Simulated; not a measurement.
Calculated with an electronic-structure code (gas phase, PBE0-D4/def2-TZVP geometries, no zero-point term in ΔE). CBS: MP2 limit from def2 TZ/QZ plus the TZ coupled-cluster correction, frozen cores. DFT in def2-TZVPP.

Consider the isomerisation: `F[C@H]1C[C@@H](F)C1` → `F[C@@H]1CC[C@H]1F`.

`F[C@H]1C[C@@H](F)C1`:

Cartesian coordinates in Å:
```
F -1.417 -1.710 -0.302
C -0.561 -0.847 0.338
C 0.806 -0.644 -0.319
C 0.657 0.845 -0.001
F 1.049 1.716 -0.988
C -0.852 0.645 0.160
H -0.501 -1.158 1.383
H 1.669 -1.188 0.064
H 0.715 -0.794 -1.397
H 1.158 1.147 0.921
H -1.381 1.184 0.945
H -1.342 0.805 -0.803
```

`F[C@@H]1CC[C@H]1F`:

Cartesian coordinates in Å:
```
F -1.690 -0.674 1.334
C -0.544 -0.074 0.884
C -0.641 0.825 -0.351
C 0.745 0.283 -0.762
C 0.450 -0.930 0.123
F 1.489 -1.480 0.828
H -0.060 0.429 1.727
H -1.428 0.470 -1.018
H -0.754 1.896 -0.191
H 0.942 0.105 -1.817
H 1.554 0.877 -0.334
H -0.061 -1.728 -0.423
```

| level | ΔE (kJ/mol) | difference from CCSD(T)/CBS |
| --- | --- | --- |
| PBE-D4 | -1.1 | 0.3 |
| r2SCAN-D4 | -1.2 | 0.2 |
| PBE0-D4 | -1.4 | 0.0 |
| ωB97M-V | -1.0 | 0.4 |
| B2PLYP | -1.3 | 0.1 |
| HF/def2-TZVPP | -1.7 | -0.3 |
| CCSD/def2-TZVPP | -2.0 | -0.6 |
| HF/CBS(def2) | -1.7 | -0.3 |
| MP2/CBS(def2) | -2.0 | -0.6 |
| CCSD/CBS(def2) | -1.3 | 0.1 |
| CCSD(T)/CBS | -1.4 | 0 |

Largest T1 diagnostic among the species: 0.011.

CCSD(T)/CBS has its own doubt, a few kJ/mol and more with outer-core shells, so smaller differences from it don't rank the levels.

Wall-clock times of runs on species here (12 atoms): B97M-V/def2-TZVPP single point, 2.8 s; PBE0-D4/def2-TZVPP single point (2 runs), 1.1 to 5.5 s each; PBE0-D4/def2-TZVP relaxation (2 runs), 7.5 to 35 s each; CCSD(T)/def2-TZVPP single point (2 runs), 78 s to 8.3 min each. They ran on 4 threads of AMD EPYC 9R45 or Arm Neoverse N1. The hosts were shared, so the times are rough. The program was a development build.
